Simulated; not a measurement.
The input, for the program:

```yaml
crystal:
  periodic: [false, false, false]
  atoms:
    - {symbol: In, position_ang: [0.000000, 0.000000, 0.000000]}
    - {symbol: H, position_ang: [1.263100, 0.000000, 1.263100]}
    - {symbol: H, position_ang: [-1.263100, 0.000000, 1.263100]}
    - {symbol: H, position_ang: [-1.263100, 0.000000, -1.263100]}
    - {symbol: H, position_ang: [1.263100, 0.000000, -1.263100]}
basis:
  gaussian: {orbitals: def2-SVP}
total_charge: -1
magnetization: {spin_polarized: false, initial_magnetization: 2}
correlation: {method: sc_nevpt2, electrons: outside_noble_gas, active_space: {window: {electrons: 8, orbitals: 5}, states: [{multiplicity: 3, weights: [0.5, 1, 1, 1]}], root: 0}}
```

```sh
$ dft run in.yaml --threads 1 --pin off --events-out ev --progress --plain --max-ram 2393MiB
```

Output:

```
992 factors; integrals over basis functions are off by at most 2.4e-7 eV
mean field evaluation 1: about -5205.7874 eV, gradient 1.3e1 eV
mean field evaluation 2: about -5205.8456 eV, gradient 1.3e1 eV
mean field evaluation 4: about -5206.5678 eV, gradient 8.8e-1 eV
mean field evaluation 8: about -5206.5745 eV, gradient 1.4e-1 eV
mean field -5206.57458905 eV, -191.3380870044 hartree, gradient 2.8e-6 eV, S^2 2.000000; 0 other end points of the search recorded, 0 dependent functions left out
reference -5206.57458905 eV, -191.3380870044 hartree; 14, 12 occupied and 32, 34 virtual orbitals, 992 factors
state -5206.44591719 eV, -191.3333584009 hartree
state -5202.97063012 eV, -191.2056439568 hartree
state -5202.58058629 eV, -191.1913101104 hartree
state -5201.37451047 eV, -191.1469876414 hartree
state -5206.44591719 eV, -191.3333584009 hartree; corrected -5209.17833426 eV, -191.4337728762 hartree
state -5202.97063012 eV, -191.2056439568 hartree; corrected -5205.80747124 eV, -191.3098959451 hartree
state -5202.58058629 eV, -191.1913101104 hartree; corrected -5205.63440871 eV, -191.3035360144 hartree
state -5201.37451047 eV, -191.1469876414 hartree; corrected -5204.06742044 eV, -191.2459502575 hartree
Total energy: -5209.17833426 eV, -191.4337728762 hartree
```

Natural occupations, averaged over the states: 1.9989 1.7143 1.5726 1.4286 1.2857.

Before any correction even the lowest state lies above the reference determinant, by 0.13 eV, so the averaged orbitals or the space serve it badly.

Ran on 1 thread of Arm Neoverse V2, shared host: 1.1 s wall, 0.19 GiB peak host memory.
